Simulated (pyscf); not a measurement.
Single points on ωB97X-D3(BJ)/def2-SVP structures (PySCF, gas phase).

Problem. For the elementary gas-phase step O=Ta(Cl)(Cl)–Cl (SMILES [O]=[Ta]([Cl])([Cl])[Cl]) + H₂ (SMILES [H][H]) -> HO–TaH(Cl)(Cl)–Cl (SMILES [OH][TaH]([Cl])([Cl])[Cl]) (singlet surface; H–H broken, H–O, H–Ta formed), what barrier and reaction energy does ωB97M-D3(BJ)/def2-TZVP give, measured from the separated reactants?

Solution. ΔE‡ = 33.8 kcal/mol, ΔE = +9.1 kcal/mol. Zero-point energy shifts the barrier by +2.6 kcal/mol. It is an addition of H₂ across the Ta=O bond, with an imaginary mode of 1531i cm⁻¹. At the saddle the hydrogen that goes to O also lies close to Ta, a contact that neither side keeps; the other hydrogen forms the H–Ta bond. One saddle was located; it need not be the lowest between these sides. Elements past Kr carry the def2 core potentials, without spin-orbit coupling.
